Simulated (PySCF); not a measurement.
Gas-phase reaction: 6 (CH3)3SiF ⇌ 2 CH3SiF3 + 4 (CH3)3SiH + C4H8 (1-butene)

Energies from PySCF, thermal terms from the rigid-rotor harmonic-oscillator model, ideal gas at 1 bar. † marks an energy on the PBE0/def2-TZVP geometry and frequencies; other levels use their own. All species are closed-shell singlets.

LDA/def2-TZVP† gives ΔH°(298 K) = 285 kJ.

Q: What do PBE0/def2-TZVP, PBE0/def2-SVP†, ωB97X-V/def2-TZVP† give?

A: PBE0/def2-TZVP: 260 kJ; PBE0/def2-SVP†: 279 kJ; ωB97X-V/def2-TZVP†: 269 kJ. For scale, ΔH°(298 K) is 285 kJ at this level, 270 kJ at ωB97M-V/def2-TZVP†, and runs from 51 to 285 kJ over the 18 levels computed.
